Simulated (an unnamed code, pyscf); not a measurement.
`[BH2][OH]` + `[ClH]` -> `[BH2][OH]` + `[ClH]`, a four-centre exchange on the singlet surface: H–O, Cl–H broken, H–O, Cl–H formed. PySCF, gas phase, ωB97X-D3(BJ)/def2-SVP geometries. Wave-function energies: unnamed code, frozen core, RHF or UHF references. In kcal/mol, from the separated reactants.

Cost: rough CPU time of the saddle's run relative to CCSD(T)/cc-pV(D+d)Z, from one job on a shared machine, with the HF step and its search for lower states.

```tsv
level	barrier	reaction energy	cost
PBE/def2-TZVP	26.18	0.00	–
ωB97M-D3(BJ)/def2-TZVP	31.30	0.00	–
CCSD(T)/cc-pV(D+d)Z	38.44	0.00	1
CCSDT(Q)/cc-pV(D+d)Z	…	0.00	200
CCSD(T)/cc-pV(T+d)Z	34.49	0.00	8
CCSD(T)/cc-pV(Q+d)Z	…	0.00	–
```

Q: Complete the blanks.

A: 
- CCSDT(Q)/cc-pV(D+d)Z, barrier: 38.27
- CCSD(T)/cc-pV(Q+d)Z, barrier: 32.97

In cc-pV(D+d)Z, going from CCSD(T) to CCSDT(Q) shifts the barrier by -0.16 and the reaction energy by 0.00 kcal/mol. With HF in the quadruple-zeta basis and the correlation energy extrapolated as X⁻³ from X = 3, 4, CCSD(T) gives 31.81 and 0.00; adding the double-zeta shift gives ΔE‡ = 31.65 and ΔE = 0.00 kcal/mol, without core correlation, relativity or geometry relaxation at these levels. On the reactant side the descent ends in a complex, 4.67 kcal/mol under the separated species and 36.50 kcal/mol under the saddle at ωB97X-D3(BJ)/def2-TZVP. On the product side the descent ends in a complex, 4.67 kcal/mol under the separated species and 36.50 kcal/mol under the saddle at ωB97X-D3(BJ)/def2-TZVP. The same reactants have a lower exit, to H₂B–Cl + H₂O (barrier +17.06 kcal/mol at ωB97M-D3(BJ), against +31.30 kcal/mol here). One saddle was located; it need not be the lowest between these sides.
